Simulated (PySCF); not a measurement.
# FCI/STO-3G run of CH3S− (SMILES C[S-])

Aim: the vertical ionisation energy of CH3S− at FCI/STO-3G, from 2 runs. Input form: a Python script.

Program for the calculation: PySCF 2.14.0.

**1. Starting point**

The species is CH3S− (5 atoms), typed as a singlet with charge -1. SMILES: `C[S-]`. The coordinates come from a GFN2-xTB relaxation.

Bond lengths: C1–S2 1.805 Å, C1–H3 1.097 Å, C1–H4 1.096 Å, C1–H5 1.097 Å. Angles: S2–C1–H3 110.5°, S2–C1–H4 110.5°, S2–C1–H5 110.5°, H3–C1–H4 108.4°, H3–C1–H5 108.4°, H4–C1–H5 108.4°.

**2. The energy at FCI/STO-3G**

Contents of input.py:

```python
from pyscf import gto, scf, mcscf
from pyscf import fci

mol = gto.M(
    atom='''
C     -0.212897     0.048812     0.115065
S      2.725911    -0.627824    -1.479485
H     -0.499247    -1.260825     1.695443
H     -1.808449    -0.142618    -1.192323
H     -0.205300     1.982474     0.861280
''',
    charge=-1,
    verbose=3,
    basis='sto-3g',
    unit='bohr',
    max_memory=1860,
)

mf = scf.RHF(mol)
mf.conv_tol = 1e-10
mf.kernel()
if not mf.converged:
    mf = mf.newton().run(mf.mo_coeff, mf.mo_occ)

cas = mcscf.CASCI(mf, mf.mo_coeff.shape[-1] - 6, (mol.nelec[0] - 6, mol.nelec[1] - 6))  # full CI above the frozen core
cas.fcisolver = fci.direct_spin0.FCI(mol)  # even spin states alone
cas.kernel()
print('<S^2> = %.4f' % cas.fcisolver.spin_square(cas.ci, cas.ncas, cas.nelecas)[0])
etot = cas.e_tot
print(f'total energy: {etot:.8f} hartree')
```

Run with:

```
OMP_NUM_THREADS=1 python input.py
```

The program printed:

```text
converged SCF energy = -432.102272127811
CASCI E = -432.190178504203  E(CI) = -34.4553509758853  S^2 = 0.0000000
<S^2> = 0.0000
total energy: -432.19017850 hartree
```

It took 1.6 s on 1 thread of Intel Xeon Platinum 8259CL at 2.50GHz (Skylake/Cascade Lake), shared host; peak memory 0.14 GiB.

**3. Doublet neutral CH3S at the same level**

Contents of geometry.xyz:

```xyz
5
CH3S
C     -0.112660     0.025830     0.060890
S      1.442490    -0.332230    -0.782910
H     -0.264190    -0.667200     0.897190
H     -0.956990    -0.075470    -0.630950
H     -0.108640     1.049080     0.455770
```

Contents of run.py:

```python
from pyscf import gto, scf, mcscf

molecule = gto.Mole()
molecule.atom = 'geometry.xyz'
molecule.charge = 0
molecule.max_memory = 1860
molecule.spin = 1
molecule.verbose = 4
molecule.basis = 'sto-3g'
molecule.build()

calc0 = scf.ROHF(molecule)
calc0.conv_tol = 1e-10
calc0.kernel()
if not calc0.converged:
    calc0 = calc0.newton().run(calc0.mo_coeff, calc0.mo_occ)

cas = mcscf.CASCI(calc0, calc0.mo_coeff.shape[-1] - 6, (molecule.nelec[0] - 6, molecule.nelec[1] - 6))  # full CI above the frozen core
cas.fix_spin_(ss=0.75)
cas.kernel()
e_final = cas.e_tot
print('Final energy', e_final)
```

Run with:

```
OMP_NUM_THREADS=1 python run.py
```

The program printed:

```text
PySCF version 2.14.0

[INPUT] num. atoms = 5
[INPUT] num. electrons = 25
[INPUT] charge = 0
[INPUT] spin (= nelec alpha-beta = 2S) = 1
[INPUT] symmetry False subgroup None
[INPUT] Mole.unit = angstrom
[INPUT] Symbol           X                Y                Z      unit          X                Y                Z       unit  Magmom
[INPUT]  1 C     -0.112660000000   0.025830000000   0.060890000000 AA   -0.212896545193   0.048811625798   0.115065423725 Bohr   0.0
[INPUT]  2 S      1.442490000000  -0.332230000000  -0.782910000000 AA    2.725911037424  -0.627823710364  -1.479485480183 Bohr   0.0
[INPUT]  3 H     -0.264190000000  -0.667200000000   0.897190000000 AA   -0.499246744849  -1.260825270310   1.695443381699 Bohr   0.0
[INPUT]  4 H     -0.956990000000  -0.075470000000  -0.630950000000 AA   -1.808449003948  -0.142617630621  -1.192322698294 Bohr   0.0
[INPUT]  5 H     -0.108640000000   1.049080000000   0.455770000000 AA   -0.205299846173   1.982473882759   0.861280475793 Bohr   0.0

nuclear repulsion = 48.2243879295681
number of shells = 11
number of NR pGTOs = 51
number of NR cGTOs = 17
basis = sto-3g
ecp = {}

******** <class 'pyscf.scf.rohf.ROHF'> ********
method = ROHF
initial guess = minao
damping factor = 0
level_shift factor = 0
DIIS = <class 'pyscf.scf.diis.CDIIS'>
diis_start_cycle = 1
diis_space = 8
diis_damp = 0
SCF conv_tol = 1e-10
SCF conv_tol_grad = None
SCF max_cycles = 50
direct_scf = True
direct_scf_tol = 1e-13
num. doubly occ = 12  num. singly occ = 1
Set gradient conv threshold to 1e-05
init E= -431.904939486964
  HOMO = -0.201114112415013  LUMO = 0.316545755011663  gap/eV = 14.08624
cycle= 1 E= -432.249835020698  delta_E= -0.345  |g|= 0.253  |ddm|= 1.94
  HOMO = 0.00770502667944639  LUMO = 0.483374465442048  gap/eV = 12.94362
cycle= 2 E= -432.295819423752  delta_E= -0.046  |g|= 0.091  |ddm|= 0.428
  HOMO = -0.0398496612805526  LUMO = 0.49665580661371  gap/eV = 14.59906
cycle= 3 E= -432.298496957346  delta_E= -0.00268  |g|= 0.0115  |ddm|= 0.0947
  HOMO = -0.0507291316725464  LUMO = 0.486556375206778  gap/eV = 14.62028
cycle= 4 E= -432.298571262505  delta_E= -7.43e-05  |g|= 0.00196  |ddm|= 0.0179
  HOMO = -0.0498787216618153  LUMO = 0.487261759416151  gap/eV = 14.61634
cycle= 5 E= -432.298573759989  delta_E= -2.5e-06  |g|= 0.000172  |ddm|= 0.00378
  HOMO = -0.0499574531229898  LUMO = 0.487237500325516  gap/eV = 14.61782
cycle= 6 E= -432.298573779602  delta_E= -1.96e-08  |g|= 3.6e-05  |ddm|= 0.000295
  HOMO = -0.0499600543019918  LUMO = 0.487231119613063  gap/eV = 14.61772
cycle= 7 E= -432.298573780621  delta_E= -1.02e-09  |g|= 2.73e-06  |ddm|= 7.91e-05
  HOMO = -0.0499618720396687  LUMO = 0.487230483599693  gap/eV = 14.61775
cycle= 8 E= -432.298573780629  delta_E= -7.73e-12  |g|= 6.42e-07  |ddm|= 5.82e-06
  HOMO = -0.0499618957463348  LUMO = 0.487230425067632  gap/eV = 14.61775
Extra cycle  E= -432.298573780631  delta_E= -1.53e-12  |g|= 3.32e-07  |ddm|= 2.21e-06
converged SCF energy = -432.298573780631

******** <class 'pyscf.mcscf.casci.CASCI'> ********
CAS (7e+6e, 11o), ncore = 6, nvir = 0
natorb = False
canonicalization = True
sorting_mo_energy = False
******** <class 'pyscf.fci.addons.SpinPenaltyFCISolver'> ********
max. cycles = 200
conv_tol = 1e-08
davidson only = True
linear dependence = 1e-12
level shift = 0.001
max iter space = 12
nroots = 1
pspace_size = 400
spin = None
Density matrix diagonal elements [1.98707796 1.99062192 1.97598103 1.97417928 1.96673071 1.99661466
 1.000768   0.03840105 0.02402924 0.02428682 0.02130934]
CASCI converged
CASCI E = -432.388954804691  E(CI) = -34.6504999252417  S^2 = 0.7500000
Final energy -432.3889548046912
```

Run time: 2.4 s. Hardware: 1 thread of Intel Xeon Platinum 8259CL at 2.50GHz (Skylake/Cascade Lake), shared host; peak memory 0.14 GiB.

**4. Results**

At FCI/STO-3G, 6 core orbitals frozen:

```
                                                         quantity          value
                                      singlet CH3S−: total energy  -432.19018 Eh
               singlet CH3S−: HOMO energy (Hartree–Fock orbitals)        4.62 eV
               singlet CH3S−: LUMO energy (Hartree–Fock orbitals)       23.84 eV
             singlet CH3S−: HOMO–LUMO gap (Hartree–Fock orbitals)       19.22 eV
       singlet CH3S−: correlation energy (6 core orbitals frozen)      -87.9 mEh
                               doublet neutral CH3S: total energy  -432.38895 Eh
       doublet neutral CH3S: dipole moment (Hartree–Fock density)         0.66 D
doublet neutral CH3S: correlation energy (6 core orbitals frozen)      -90.4 mEh
              vertical ionisation energy (to the doublet neutral)      -5.409 eV
```

What this shows: The species is unbound against losing an electron at this level, by 5.41 eV (−125 kcal/mol); missing correlation or diffuse functions can give that sign where the real anion is bound. The HOMO of this anion lies above zero, so its frontier levels hang on the basis. The HOMO (singlet CH3S−) lies at positive energy, 4.62 eV: the electron is unbound at this level or held by a compact basis; values depend on the basis. Mulliken charges (doublet neutral CH3S) of the mean-field density run from -0.28 on C1 to +0.09 on S2.
